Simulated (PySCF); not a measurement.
Lewis adducts of Al(CH3)3. Gas-phase values, no solvent. One relaxed conformer stands for each flexible species; it need not be the lowest. Strings in code marks are SMILES.

The numbers are results of M06-2X/def2-TZVP // PBE0-D3(BJ)/def2-SVP in PySCF 2.14.0, not measurements. Excitations are Tamm–Dancoff values on a coarser integration grid. The basis has no diffuse functions, so Rydberg states are missing or too high.

| species | S1 excitation (TDA) (eV) | dipole moment (D) | T1 excitation (TDA) (eV) | HOMO–LUMO gap (eV) | S1 oscillator strength |
|---|---|---|---|---|---|
| free Lewis acid (`[CH3][Al]([CH3])[CH3]`) | 5.58 | ___ | ___ | 8.79 | 0.000 |
| free base NH3 | – | ___ | – | 10.91 | – |
| free base O(CH3)2 | 7.90 | 1.23 | 7.62 | 11.08 | ___ |
| adduct with NCH ([Al(CH3)3(NCH)]) | 5.31 | 6.31 | – | 7.64 | 0.000 |
| adduct with H2S ([Al(CH3)3(H2S)]) | 6.26 | – | ___ | 8.74 | 0.000 |
| free base H2S | – | 1.14 | – | 10.18 | – |

Question: Some entries are withheld; supply them.

Answer: 
- free Lewis acid (`[CH3][Al]([CH3])[CH3]`), dipole moment (D): 0.00
- free Lewis acid (`[CH3][Al]([CH3])[CH3]`), T1 excitation (TDA) (eV): 5.28
- free base NH3, dipole moment (D): 1.80
- free base O(CH3)2, S1 oscillator strength: 0.051
- adduct with H2S ([Al(CH3)3(H2S)]), T1 excitation (TDA) (eV): 5.90
